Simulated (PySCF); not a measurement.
Predicted microwave data (PBE0-D3(BJ)/def2-SVP geometry optimisation, gas phase in PySCF 2.14.0) for one isomer of C4H8O:

```
Rotational constants : A = 16643, B = 2818, C = 2485 MHz
Dipole components    : |μa| = 0.64 D, |μb| = 0.73 D, |μc| = 0.00 D
Inertial defect      : -6.39 u·Å²
κ                    : -0.95
```

Question: Which structure is it? (One computed conformer of each.)
A. `[CH3:1][CH2:2][C:3]([CH3:4])=[O:5]` with C1–C2–C3–C4 178°
B. `C[C@@H]1O[C@H]1C` (trans-2,3-epoxybutane)
C. `[CH2:1]=[CH:2][O:3][CH2:4][CH3:5]` with C1–C2–O3–C4 0°, C2–O3–C4–C5 180° (ethyl vinyl ether)
D. `[OH:1][CH:2]1[CH2:3][CH2:4][CH2:5]1` with H–O1–C2–C3 176°, O1–C2–C3–C4 143°, C2–C3–C4–C5 -21°, C3–C4–C5–C2 20°, O1–C2–C5–C4 -139° (cyclobutanol)
E. `[CH3:1][O:2][CH:3]1[CH2:4][CH2:5]1` with C1–O2–C3–C4 -152° (cyclopropyl methyl ether)
F. `[CH3:1]/[CH:2]=[CH:3]\[CH2:4][OH:5]` with C2–C3–C4–O5 -128°, C3–C4–O5–H 56° ((Z)-2-buten-1-ol)

Answer: C. It is C=COCC, a near-prolate asymmetric top, point group Cs. The candidates at the same level (rigid rotor, commonest isotopes):

```tsv
SMILES	A (MHz)	B (MHz)	C (MHz)	μa (D)	μb (D)	μc (D)	Δ (u·Å²)	point group	rotor
COC1CC1	13113	3546	3168	0.10	1.02	0.61	-21.54	C1	near-prolate asymmetric top
C=COCC	16643	2818	2485	0.64	0.73	0.00	-6.39	Cs	near-prolate asymmetric top
CCC(C)=O	9606	3620	2765	0.17	2.72	0.00	-9.41	–	asymmetric top
C/C=C\CO	12564	2577	2357	1.80	0.32	0.59	-21.90	C1	near-prolate asymmetric top
C[C@@H]1O[C@H]1C	12499	3425	3090	0.00	1.90	0.00	-24.41	C2	near-prolate asymmetric top
OC1CCC1	10284	4369	3466	0.14	1.03	1.01	-19.02	–	asymmetric top
```

`C[C@@H]1O[C@H]1C` has A 25 % too low; `OC1CCC1` has B 55 % too high; `C/C=C\CO` has A 25 % too low; `COC1CC1` has C 27 % too high; `CCC(C)=O` has A 42 % too low. In the right answer the mirror of this Cs structure is the ab plane, so μc vanishes by symmetry. No structure here is proved a minimum.

Timing: 6 timed runs behind this (PBE0-D3(BJ)/def2-SVP geometry optimisation; inputs of 13 atoms) needed 27 to 59 s of wall time each (median 46 s), on one thread of Arm Neoverse N1 (where recorded). Some hosts were shared with other jobs, which can slow a run.
